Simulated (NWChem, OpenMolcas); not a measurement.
**The same job for OpenMolcas**

NWChem 7.3.0 runs this on doublet [C2HF3]+:

run.py:
```python
from ase import Atoms
from ase.calculators.nwchem import NWChem

molecule = Atoms('FCCFFH', positions=[
    [-0.886000, -0.775600, 1.311900],
    [-0.353300, 0.181600, 0.553600],
    [0.342700, -0.121300, -0.526600],
    [0.577800, -1.334100, -0.955300],
    [0.885500, 0.787000, -1.303100],
    [-0.524600, 1.198400, 0.873400],
])

calc = NWChem(
    label='mol',
    theory='dft',
    memory='2200 mb',
    basis='def2-SVPD',
    basispar='spherical bse',
    charge=1,
    dft={'xc': 'm06-l', 'mult': '2', 'grid': 'fine', 'convergence': 'energy 1e-08', 'iterations': '100', 'mulliken': None},
    task='energy',
)
molecule.calc = calc

print("Total energy (eV):", round(molecule.get_potential_energy(), 6))
```

```bash
$ export ASE_NWCHEM_COMMAND="nwchem PREFIX.nwi > PREFIX.nwo"
$ python run.py
```

The coordinates come from a PBE0-D4/def2-TZVP relaxation. That shape belongs to the parent species and isn't relaxed for this state.

It gives a total energy of -375.594834 Eh.

Question: How is this level of theory, on these atoms, set up in OpenMolcas 26.06 as an input file of the program's own?

Answer: One way, which was run:

test.input:
```
* C2HF3 Kohn-Sham DFT

&gateway
 baslib
 $CurrDir
 coord
 6
 angstrom
 F       -0.886000      -0.775600       1.311900
 C       -0.353300       0.181600       0.553600
 C        0.342700      -0.121300      -0.526600
 F        0.577800      -1.334100      -0.955300
 F        0.885500       0.787000      -1.303100
 H       -0.524600       1.198400       0.873400
 basis
 def2-SVPD
 group
 NoSym

&seward
 gridinput
 Grid=UltraFine
 End of Grid

&scf
 uhf
 charge
 1
 spin
 2
 ksdft
 M06L
 thresholds
 1e-10 1e-07 1e-07 1e-05
 prorbitals
 1 2
```

```bash
$ export MOLCAS_MEM=1860
$ pymolcas test.input > test.log
```

(Basis files named in the input come from the Basis Set Exchange and aren't shown.)

Its energy is -375.594831 Eh, 0.003 mEh from the first.

Wall time with 6 atoms in the input: NWChem, 24 s on one thread of AMD EPYC 9R45 (Zen 5). Time covers all that its run computed. The hosts were shared with other jobs.
